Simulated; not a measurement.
Loss of C2H2: C3H2O2 → CO2 + C2H2

Species: C3H2O2 `C#COC=O`, singlet; CO2 (carbon dioxide) `O=C=O`, singlet; C2H2 `C#C`, singlet. 

Shapes, held fixed at every level: PBE0-D4/def2-TZVP. Flexible molecules stand in one conformer, not always the lowest. Programs: an electronic-structure code. Electronic energies: no zero-point or thermal term.

```json
{"level": "SPW92/def2-TZVPP", "kind": "LDA", "ΔE (kJ/mol)": "-69.6", "less CCSD(T)/CBS estimate": "+62.6", "core time (sum over the molecules)": "7.3 s"}
{"level": "r2SCAN-D4/def2-TZVPP", "kind": "meta-GGA", "ΔE (kJ/mol)": "-125.6", "less CCSD(T)/CBS estimate": "+6.6", "core time (sum over the molecules)": "17 s"}
{"level": "B3LYP-D4/def2-TZVPP", "kind": "global hybrid", "ΔE (kJ/mol)": "-127.7", "less CCSD(T)/CBS estimate": "+4.5", "core time (sum over the molecules)": "16 s"}
{"level": "PBE0-D4/def2-TZVPP", "kind": "global hybrid", "ΔE (kJ/mol)": "-113.2", "less CCSD(T)/CBS estimate": "+19.0", "core time (sum over the molecules)": "9.8 s"}
{"level": "B2PLYP/def2-TZVPP", "kind": "double hybrid", "ΔE (kJ/mol)": "-140.9", "less CCSD(T)/CBS estimate": "-8.7", "core time (sum over the molecules)": "21 s"}
{"level": "MP2/def2-SVP", "kind": "perturbation theory", "ΔE (kJ/mol)": "-146.6", "less CCSD(T)/CBS estimate": "-14.4", "core time (sum over the molecules)": "–"}
{"level": "CCSD/def2-SVP", "kind": "coupled cluster or CI", "ΔE (kJ/mol)": "-133.5", "less CCSD(T)/CBS estimate": "-1.3", "core time (sum over the molecules)": "–"}
{"level": "CCSD(T)/CBS estimate", "kind": "coupled cluster or CI", "ΔE (kJ/mol)": "-132.2", "less CCSD(T)/CBS estimate": "0.0", "core time (sum over the molecules)": "84 s"}
```

The highest level, CCSD(T)/CBS estimate, gives ΔE = -132.2 kJ/mol; the levels span -146.6 to -69.6. The column of differences is taken from that level and isn't an error. No measured value is set beside it here. The CBS estimate extrapolates MP2 from def2-TZVPP and def2-QZVPP and adds CCSD(T) − MP2 in the triple-zeta set, cores frozen. Core time is wall time times threads, on shared x86 and Arm servers, and rough.

Run times: 20 of the runs behind this (inputs of 3 to 7 atoms) took 0.2 to 8.5 s of wall time each (median 1 s), on 2 threads of AMD EPYC 7R13 (where recorded). Of these: CCSD(T)/def2-SVP single point (3 runs, 3 to 7 atoms), 0.25 to 8.1 s each; PBE0-D4/def2-TZVPP single point (3 runs, 3 to 7 atoms), 0.4 to 3.6 s each; r2SCAN-D4/def2-TZVPP single point (3 runs, 3 to 7 atoms), 0.65 to 6 s each; PBE0-D4/def2-TZVP vibrational analysis (2 runs, 3 to 4 atoms), 6 to 8.5 s each. The times give a sense of scale, and aren't a controlled comparison. Some hosts were shared, so the times are rough. The program was a development build.
